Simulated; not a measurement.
C2H3FN2 can be A, `NC1=NC1F`, or B, `C=NC(=N)F`.

Gas-phase electronic energies from the program, PBE0-D4/def2-TZVP geometries. CBS: MP2 limit from def2 TZ/QZ plus the TZ coupled-cluster correction, frozen cores. Functionals use def2-TZVPP. B3LYP here is the variant with VWN-RPA as its local correlation; programs differ in this. Each species was taken in one conformer, which may not be the lowest.

(1) Which isomer does CCSD(T)/CBS put lower? Give the gap. (An estimate is asked.)

(2) Give E(B) − E(A) in kJ/mol with ωB97M-V, CCSD/def2-TZVPP, r2SCAN-D4, LDA (SPW92), B3LYP-D4, HF/def2-TZVPP, BLYP-D4. (An estimate is asked.)

(3) Does the order hold for the free energy at 298.15 K (harmonic terms from PBE0-D4)? (Best estimate.)

Largest T1 diagnostic: 0.014.

Answers

(1) The program gave: B, by 62.1 kJ/mol.

(2) Computed: ωB97M-V -54.8, CCSD/def2-TZVPP -65.6, r2SCAN-D4 -52.0, LDA (SPW92) -32.4, B3LYP-D4 -64.2, HF/def2-TZVPP -79.3, BLYP-D4 -69.4. None reverses the order clearly.

(3) The program gave: Yes: G(B) − G(A) = -64.0 kJ/mol, for one conformer each.

From r2SCAN to r2SCAN0 (25 % exact exchange), in def2-TZVPP and without D4, E(B) − E(A) moves by +4.9 kJ/mol. In def2-TZVPP, CCSD(T) changes the Hartree–Fock value by +12.6 kJ/mol (the triples alone add −1.1 kJ/mol) and MP2 changes it by +30.8 kJ/mol.

Wall times of runs on species here (8 atoms): BLYP-D4/def2-TZVPP single point (2 runs), 2 to 2.1 s each; r2SCAN-D4/def2-TZVPP single point (2 runs), 4.6 to 4.7 s each; wB97M-V/def2-TZVPP single point (2 runs), 11 to 12 s each; PBE0-D4/def2-TZVP vibrational analysis (2 runs), 1.8 min each. They ran on 2 threads of Arm Neoverse V1. The hosts were shared, and the program was a development build.
